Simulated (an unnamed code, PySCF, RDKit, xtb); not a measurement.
# Solving N2H, step by step, part 2 of 2

Task: start from the formula N2H (odd number of electrons), draw up candidate structures, narrow them down in stages, and characterise the one that lies lowest at 298.15 K.

xtb, the unnamed code and PySCF; isolated molecules.

## Step 14: The cation at the same geometry (PBE0/def2-TZVPD)

Input file input.yaml:

```yaml
crystal:
  periodic: [false, false, false]
  atoms:
    - {symbol: "N", position_ang: [-0.458722, 0.790954, 0.744128]}
    - {symbol: "N", position_ang: [0.090722, -0.203993, 0.998377]}
    - {symbol: H, position_ang: [-0.477300, -0.974242, 1.445945]}
basis:
  gaussian:
    orbitals: def2-TZVPD
total_charge: 1
magnetization:
  spin_polarized: false
  initial_magnetization: 0
hamiltonian:
  xc: {name: PBE0}
```

On the command line:

```sh
$ dft run input.yaml --threads 1 --pin off --max-ram 2610MiB --events-out events.jsonl --progress --plain --runs-dir runs
```

Output:

```text
Warning: RAYON_NUM_THREADS=1 ignored (pool sized by the plan → 1); use --threads N
Functional definition: PBE0
  name "PBE0"
  parameter a = 0.25
  parameter kappa = 0.804
  parameter beta = 0.06672455060314922
  exchange = (1 - a)*pbe_x(kappa = kappa, mu = beta*pi^2/3) + a*exact_x
  correlation = pbe_c(beta = beta)
409 factors; their error is unknown
mean field evaluation 1: about -2978.9776 eV, gradient 4.4e1 eV
mean field evaluation 2: about -2978.3695 eV, gradient 4.7e1 eV
mean field evaluation 4: about -2982.3702 eV, gradient 1.1e0 eV
mean field evaluation 8: about -2982.3815 eV, gradient 2.1e-2 eV
mean field -2982.38147946 eV, -109.6004978392 hartree, gradient 1.4e-5 eV, S^2 0.000000; 0 other end points of the search recorded, 0 dependent functions left out
reference -2982.38149093 eV, -109.6004982610 hartree; 7, 7 occupied and 76, 76 virtual orbitals, 409 factors
Total energy: -2982.38149093 eV, -109.6004982610 hartree
```

Wall time 0.62 s (1 thread of Arm Neoverse V1, shared host).

Difference from the parent: 9.57 eV. Only this spin of the product was run; a higher spin can lie lower.

## Step 15: The anion at the same geometry (PBE0/def2-TZVPD)

Input file input.yaml:

```yaml
crystal:
  periodic: [false, false, false]
  atoms:
    - symbol: N
      position_ang: [-0.458722, 0.790954, 0.744128]
    - symbol: "N"
      position_ang: [0.090722, -0.203993, 0.998377]
    - symbol: H
      position_ang: [-0.477300, -0.974242, 1.445945]
basis:
  gaussian: {orbitals: def2-TZVPD}
total_charge: -1
hamiltonian: {xc: pbe0}
scf: {lower_state_search: "off"}
```

On the command line:

```sh
$ dft run input.yaml --threads 1 --pin off --max-ram 2610MiB --events-out events.jsonl --progress --plain --runs-dir runs
```

Output, cut to the lines that bear on the results:

```text
Warning: RAYON_NUM_THREADS=1 ignored (pool sized by the plan → 1); use --threads N
Functional definition: PBE0
  name "PBE0"
[...]
409 factors; their error is unknown
[...]
mean field -2991.10022442 eV, -109.9209058068 hartree, gradient 3.8e-6 eV, S^2 0.000000; 0 other end points of the search recorded, 0 dependent functions left out
reference -2991.10024713 eV, -109.9209066413 hartree; 8, 8 occupied and 75, 75 virtual orbitals, 409 factors
Total energy: -2991.10024713 eV, -109.9209066413 hartree
Checks for a lower state left out: stability, starts, cluster_reference, orbital_swaps, neighbouring_geometries, increment
```

It took 0.46 s on 1 thread of Arm Neoverse V1, shared host.

Parent less the species with the added electron: -0.85 eV. The extra electron isn't bound at this geometry, so the number measures the basis, not the molecule.

## Step 16: Polarisability (PBE0/def2-SVPD)

Input file job.py:

```python
import numpy
from pyscf import gto, dft
from pyscf.prop.polarizability import uks

mol = gto.M(
    atom=[
    ('N', (-0.458722, 0.790954, 0.744128)),
    ('N', (0.090722, -0.203993, 0.998377)),
    ('H', (-0.477300, -0.974242, 1.445945)),
],
    max_memory=1860,
    spin=1,
    basis='def2-svpd',
    verbose=3,
)

myscf = dft.UKS(mol)
myscf.xc = 'pbe0'
myscf = myscf.density_fit(auxbasis='def2-universal-jkfit')
myscf.max_cycle = 100
myscf.grids.level = 3
myscf.kernel()
if not myscf.converged:
    myscf = myscf.newton().run(myscf.mo_coeff, myscf.mo_occ)

e_final = myscf.e_tot
print('E(%s) = %.9f' % ('PBE0', e_final))
pol = uks.Polarizability(myscf)
alpha = pol.polarizability()
print('isotropic polarizability %.4f bohr^3' % (numpy.trace(alpha) / 3))
alpha_w = pol.polarizability_with_freq(freq=0.0773)
```

On the command line:

```sh
$ OMP_NUM_THREADS=1 python job.py
```

Output:

```text
WARN: HOMO -0.138193603411859 >= LUMO -0.138193603411862

converged SCF energy = -109.828318275454  <S^2> = 0.755977  2S+1 = 2.0059681
E(PBE0) = -109.828318275
isotropic polarizability 15.7086 bohr^3
```

## Step 17: The quartet at the same geometry (PBE0/def2-TZVPD)

Input file input.yaml:

```yaml
crystal:
  periodic: [false, false, false]
  atoms:
    - {symbol: "N", position_ang: [-0.458722, 0.790954, 0.744128]}
    - {symbol: "N", position_ang: [0.090722, -0.203993, 0.998377]}
    - {symbol: H, position_ang: [-0.477300, -0.974242, 1.445945]}
basis:
  gaussian:
    orbitals: def2-TZVPD
magnetization:
  spin_polarized: true
  initial_magnetization: 3
hamiltonian:
  xc: pbe0
```

On the command line:

```sh
$ dft run input.yaml --threads 1 --pin off --max-ram 2610MiB --events-out events.jsonl --progress --plain --runs-dir runs
```

Output:

```text
Warning: RAYON_NUM_THREADS=1 ignored (pool sized by the plan → 1); use --threads N
Functional definition: PBE0
  name "PBE0"
  parameter a = 0.25
  parameter kappa = 0.804
  parameter beta = 0.06672455060314922
  exchange = (1 - a)*pbe_x(kappa = kappa, mu = beta*pi^2/3) + a*exact_x
  correlation = pbe_c(beta = beta)
409 factors; their error is unknown
mean field evaluation 1: about -2984.0625 eV, gradient 2.1e1 eV
mean field evaluation 2: about -2983.8990 eV, gradient 2.2e1 eV
mean field evaluation 4: about -2985.9007 eV, gradient 2.4e0 eV
mean field evaluation 8: about -2985.9237 eV, gradient 1.0e-1 eV
mean field evaluation 16: about -2985.9381 eV, gradient 3.1e-4 eV
mean field evaluation 32: about -2985.5703 eV, gradient 2.0e0 eV
mean field -2985.93814963 eV, -109.7312030572 hartree, gradient 8.7e-6 eV, S^2 3.758457; 3 other end points of the search recorded, 0 dependent functions left out
reference -2985.93817047 eV, -109.7312038230 hartree; 9, 6 occupied and 74, 77 virtual orbitals, 409 factors
Total energy: -2985.93817047 eV, -109.7312038230 hartree
```

Wall time 2.9 s (1 thread of Arm Neoverse V1, shared host).

It lies 6.01 eV above the doublet.

## Step 18: Stability of the SCF solution (PBE0/def2-SVP)

Input file geometry.xyz:

```xyz
3

N     -0.458722     0.790954     0.744128
N      0.090722    -0.203993     0.998377
H     -0.477300    -0.974242     1.445945
```

Input file job.py:

```python
from pyscf import gto, dft

molecule = gto.M(
    atom='geometry.xyz',
    basis='def2-svp',
    verbose=3,
    spin=1,
    max_memory=1860,
)

mf = dft.UKS(molecule, xc='pbe0')
mf = mf.density_fit(auxbasis='def2-universal-jkfit')
mf.max_cycle = 100
mf.grids.level = 3
mf.kernel()
if not mf.converged:
    mf = mf.newton().run(mf.mo_coeff, mf.mo_occ)

e_final = mf.e_tot
print('Final energy', e_final)
mo_i, mo_e, stable_i, stable_e = mf.stability(internal=True, external=True, return_status=True)
print('stable: internal', stable_i, 'external', stable_e)
```

On the command line:

```sh
$ OMP_NUM_THREADS=1 python job.py
```

Output:

```text
WARN: HOMO -0.137180863091729 >= LUMO -0.137180863091726

converged SCF energy = -109.820996840538  <S^2> = 0.75514765  2S+1 = 2.005141
Final energy -109.8209968405375
<class 'pyscf.df.df_jk.DFUKS'> wavefunction is stable in the internal stability analysis
<class 'pyscf.df.df_jk.DFUKS'> wavefunction is stable in the real -> complex stability analysis
<class 'pyscf.df.df_jk.DFUKS'> wavefunction has an UHF/UKS -> GHF/GKS instability
stable: internal True external False
```

The stability test raises a flag; for an open shell a flag towards a general spinor solution can be the free rotation of the spin.

## Step 19: What came out

What follows sums up all 2 parts.

```
                                                    quantity                                                                  value
                                      lowest structure found                                                     [N]=N, doublet, Cs
                                                      funnel  3 starts, 1 minima at GFN2-xTB, 1 screening runs, 1 relaxed, 1 ranked
harmonic wavenumbers, lowest and highest (PBE0-D4/def2-TZVP)                                                     1115 and 2824 cm⁻¹
                         rotational constants, same geometry                                                22.24, 1.574, 1.47 cm⁻¹
                             dipole moment (PBE0/def2-TZVPD)                                                                 1.88 D
        HOMO energy (highest over α and β) (PBE0/def2-TZVPD)                                                               -6.31 eV
         LUMO energy (lowest over α and β) (PBE0/def2-TZVPD)                                                               -1.61 eV
                  lowest excitation (TD-CAM-B3LYP/def2-SVPD)                                                    2.00 eV (f = 0.000)
                strongest of the states computed, same level                                                    5.72 eV (f = 0.048)
          vertical ionisation energy (to the singlet cation)                                                                9.57 eV
                                  vertical electron affinity                     -0.85 eV (unbound: the value depends on the basis)
                               vertical quartet less doublet                                                               +6.01 eV
```

In words: The lowest structure found is `[N]=N`. The stability test raises a flag; for an open shell a flag towards a general spinor solution can be the free rotation of the spin. Lowest found is not proven lowest: the search is finite, and each finalist counts with one conformer.
